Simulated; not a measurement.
Species: CF2 (charge 0, singlet). SMILES: F[C]F
Coordinates optimised at B3LYP-D3(BJ)/def2-TZVP:
```xyz
3

F     -1.0201    -0.2528     0.0305
C     -0.0313     0.5961     0.0011
F      1.0410    -0.1446    -0.0312
```

Property: vertical ionisation energy (to the doublet state of charge +1; each state is the SCF solution reached for its spin; for the singlet the Hartree-Fock reference is unstable and T1 is 0.017), in eV. Correlated levels leave the core frozen unless marked. UHF or UKS for open shells. No spin-orbit coupling. No relativistic terms. CBS marks a two-point X^-3 extrapolation of the correlation energy; Hartree-Fock from the larger set. The bracket is a focal-point correction in the basis named.

| level | program | vertical ionisation energy (eV) |
|---|---|---|
| PBE/def2-TZVPD | unnamed code | … |
| B2PLYP/def2-TZVPD | unnamed code | 12.06 |
| CCSD/aug-cc-pVDZ | unnamed code | 12.09 |
| RI-MP2/CBS(aug-cc-pVTZ,aug-cc-pVQZ)+[CCSD(T)-MP2]/aug-cc-pVTZ | unnamed code | … |

Q: Some entries are withheld; supply them.

A: 
- PBE/def2-TZVPD, vertical ionisation energy (eV): 11.79
- RI-MP2/CBS(aug-cc-pVTZ,aug-cc-pVQZ)+[CCSD(T)-MP2]/aug-cc-pVTZ, vertical ionisation energy (eV): 12.32
